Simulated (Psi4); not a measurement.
# C4H10S (isobutyl mercaptan): wB97X-V/6-31G(d) (spherical functions)

Aim: the energy change on altering one bond length of C4H10S (isobutyl mercaptan) at wB97X-V/6-31G* (spherical functions), from 2 runs. 

The calculation is run with Psi4 1.11.

1 further run of the same task is left out (it didn't finish).

## Step 1: The system as given

C4H10S has 15 atoms, charge 0, and is taken as a singlet. SMILES: `CC(C)CS`. The shape is that of a PBE0-D4/def2-TZVP optimisation. This is one conformer, not always the lowest.

Bond lengths: C1–C2 1.522 Å, C2–C3 1.522 Å, C2–C4 1.524 Å, C4–S5 1.818 Å, C1–H6 1.092 Å, C1–H7 1.095 Å, C1–H8 1.092 Å, C2–H9 1.097 Å, C3–H10 1.093 Å, C3–H11 1.095 Å, C3–H12 1.092 Å, C4–H13 1.091 Å, C4–H14 1.094 Å, S5–H15 1.341 Å. Some angles: C1–C2–C3 110.9°, C1–C2–C4 112.1°, C3–C2–C4 109.4°, C2–C4–S5 110.7°, C1–C2–H9 108.5°, C3–C2–H9 108.3°, C4–C2–H9 107.6°, C2–C1–H6 112.0°, C2–C1–H7 110.5°, C2–C1–H8 110.7°.

## Step 2: A single-point energy at wB97X-V/6-31G(d) (spherical functions)

c4h10s.inp

```
memory 1.6 GB

molecule mol {
  0 1
  C
  C 1 1.521594
  C 2 1.522477 1 110.89703
  C 2 1.523606 1 112.12113 3 122.61412
  S 4 1.818411 2 110.7103 1 63.22245
  H 1 1.091738 2 112.00355 3 178.36156
  H 1 1.09472 6 107.65769 2 -121.70345
  H 1 1.092487 6 107.96502 7 -116.1536
  H 2 1.097133 1 108.45936 6 59.58608
  H 3 1.092869 2 111.59598 9 -58.93486
  H 3 1.094548 10 107.90341 2 121.94072
  H 3 1.092492 10 107.93406 11 116.02732
  H 4 1.091461 2 109.74459 9 63.94022
  H 4 1.093577 13 108.54688 2 -119.99476
  H 5 1.341491 4 96.7205 13 53.45594
  units angstrom
  symmetry c1
  no_reorient
  no_com
}

set {
  basis 6-31G*
  puream true
  e_convergence 1e-09
  d_convergence 1e-08
  scf_type pk
  dft_radial_points 99
  dft_spherical_points 590
}

E, wfn = energy("wb97x-v", return_wfn=True)
```

On the command line:

```console
$ psi4 -i c4h10s.inp -o c4h10s.out -n 1
```

c4h10s.out:

```text
[...]
  Running in c1 symmetry.
[...]
  Nuclear repulsion =  235.629559544747508
[...]
  Multiplicity = 1
[...]
  Nalpha       = 25
  Nbeta        = 25
[...]
    Number of basis functions: 94
[...]
   @RKS iter   1:  -556.34697878948157   -4.92833e-01   5.63816e-03 ADIIS/DIIS
[...]
   @RKS iter  12:  -556.51208311772666   -2.95586e-12   3.54553e-09 DIIS
[...]
    Orbital Energies [Eh]
    ---------------------
    Doubly Occupied:
       1A    -88.845082     2A    -10.303789     3A    -10.286878
       4A    -10.266121     5A    -10.260548     6A     -8.028797
       7A     -5.985754     8A     -5.981655     9A     -5.974187
      10A     -0.962492    11A     -0.882732    12A     -0.816071
      13A     -0.770505    14A     -0.685208    15A     -0.587439
      16A     -0.568315    17A     -0.545344    18A     -0.515546
      19A     -0.494068    20A     -0.481723    21A     -0.451620
      22A     -0.434692    23A     -0.432001    24A     -0.414127
      25A     -0.330927
[...]
  @RKS Final Energy:  -556.51208311772666
   => Energetics <=
    Nuclear Repulsion Energy =            235.6295595447475080
    One-Electron Energy =               -1229.2397184843346167
    Two-Electron Energy =                 473.4095993300227292
    DFT Exchange-Correlation Energy =     -36.5059653823333861
    Empirical Dispersion Energy =           0.0000000000000000
    VV10 Nonlocal Energy =                  0.1944418741711462
    Total Energy =                       -556.5120831177266609
[...]
 Multipole Moments:
 ------------------------------------------------------------------------------------
     Multipole            Electronic (a.u.)      Nuclear  (a.u.)        Total (a.u.)
 ------------------------------------------------------------------------------------
 L = 1.  Multiply by 2.5417464519 to convert [e a0] to [Debye]
 Dipole X            :          1.6148028           -1.3853852            0.2294176
 Dipole Y            :          7.7505168           -8.3028168           -0.5523000
 Dipole Z            :          0.7145287           -0.3860696            0.3284591
 Magnitude           :                                                    0.6823145
[...]
```

Run time: 10 min. Hardware: 1 thread of AMD EPYC 7R43 (Zen 3), shared host; peak memory 0.98 GiB.

## Step 3: The distorted shape

calc.dat

```
memory 1600 mb

molecule system {
  0 1
  C
  C 1 R2
  C 2 R3 1 A3
  C 2 R4 1 A4 3 D4
  S 4 R5 2 A5 1 D5
  H 1 R6 2 A6 3 D6
  H 1 R7 6 A7 2 D7
  H 1 R8 6 A8 7 D8
  H 2 R9 1 A9 6 D9
  H 3 R10 2 A10 9 D10
  H 3 R11 10 A11 2 D11
  H 3 R12 10 A12 11 D12
  H 4 R13 2 A13 9 D13
  H 4 R14 13 A14 2 D14
  H 5 R15 4 A15 13 D15

  R2 = 1.521594
  R3 = 1.522477
  A3 = 110.89703
  R4 = 1.523606
  A4 = 112.12113
  D4 = 122.61412
  R5 = 1.818411
  A5 = 110.7103
  D5 = 63.22245
  R6 = 1.091738
  A6 = 112.00355
  D6 = 178.36156
  R7 = 1.09472
  A7 = 107.65769
  D7 = -121.70345
  R8 = 1.092487
  A8 = 107.96502
  D8 = -116.1536
  R9 = 1.2617
  A9 = 108.45937
  D9 = 59.58607
  R10 = 1.092869
  A10 = 111.59598
  D10 = -58.93485
  R11 = 1.094548
  A11 = 107.90341
  D11 = 121.94072
  R12 = 1.092492
  A12 = 107.93406
  D12 = 116.02732
  R13 = 1.091461
  A13 = 109.74459
  D13 = 63.94022
  R14 = 1.093577
  A14 = 108.54688
  D14 = -119.99476
  R15 = 1.341491
  A15 = 96.7205
  D15 = 53.45594
  units angstrom
  symmetry c1
}

set {
  puream true
  e_convergence 1e-09
  d_convergence 1e-08
  scf_type pk
  dft_radial_points 99
  dft_spherical_points 590
}

E, wfn = energy("wb97x-v/6-31G*", return_wfn=True)
```

On the command line:

```console
$ psi4 calc.dat calc.out -n 1
```

calc.out:

```text
[...]
  Running in c1 symmetry.
[...]
  Nuclear repulsion =  234.894035354318277
[...]
  Multiplicity = 1
[...]
  Nalpha       = 25
  Nbeta        = 25
[...]
    Number of basis functions: 94
[...]
   @RKS iter   1:  -556.33321241990825   -5.65298e-01   5.66104e-03 DIIS/ADIIS
[...]
   @RKS iter  11:  -556.50071391338929   -9.43601e-12   5.68691e-09 DIIS
[...]
    Orbital Energies [Eh]
    ---------------------
    Doubly Occupied:
       1A    -88.845299     2A    -10.305235     3A    -10.304345
       4A    -10.267525     5A    -10.262085     6A     -8.028955
       7A     -5.985921     8A     -5.981829     9A     -5.974324
      10A     -0.960578    11A     -0.882556    12A     -0.817230
      13A     -0.770929    14A     -0.672130    15A     -0.584969
      16A     -0.569056    17A     -0.545871    18A     -0.515443
      19A     -0.494911    20A     -0.482451    21A     -0.451972
      22A     -0.435750    23A     -0.421959    24A     -0.410897
      25A     -0.331015
[...]
  @RKS Final Energy:  -556.50071391338929
   => Energetics <=
    Nuclear Repulsion Energy =            234.8940353543182766
    One-Electron Energy =               -1227.7767638627731230
    Two-Electron Energy =                 472.6528798853462376
    DFT Exchange-Correlation Energy =     -36.4651266866246573
    Empirical Dispersion Energy =           0.0000000000000000
    VV10 Nonlocal Energy =                  0.1942613963440154
    Total Energy =                       -556.5007139133892906
[...]
 Multipole Moments:
 ------------------------------------------------------------------------------------
     Multipole            Electronic (a.u.)      Nuclear  (a.u.)        Total (a.u.)
 ------------------------------------------------------------------------------------
 L = 1.  Multiply by 2.5417464519 to convert [e a0] to [Debye]
 Dipole X            :          1.7779816           -1.4992569            0.2787246
 Dipole Y            :          7.6615199           -8.2402785           -0.5787587
 Dipole Z            :          0.6501852           -0.3427031            0.3074821
 Magnitude           :                                                    0.7121757
[...]
```

Run time: 8.9 min. Hardware: 1 thread of AMD EPYC 7R43 (Zen 3), shared host; peak memory 0.98 GiB.

## Step 4: Summary of results

At wB97X-V/6-31G* (spherical functions):

```
                                                         quantity          value
                                        first shape: total energy  -556.51208 Eh
                                       first shape: dipole moment         1.73 D
                                         first shape: HOMO energy       -9.00 eV
                                         first shape: LUMO energy        3.34 eV
                                       first shape: HOMO–LUMO gap       12.35 eV
                                    distorted shape: total energy  -556.50071 Eh
                                   distorted shape: dipole moment         1.81 D
                                     distorted shape: HOMO energy       -9.01 eV
                                     distorted shape: LUMO energy        3.31 eV
                                   distorted shape: HOMO–LUMO gap       12.32 eV
energy change with the C2–H9 bond stretched from 1.097 to 1.262 Å       0.309 eV
```

**Reading.** With the C2–H9 bond stretched from 1.097 to 1.262 Å the energy rises by 0.31 eV (29.8 kJ/mol). The first shape isn't relaxed at this level, so the change isn't measured from a minimum.
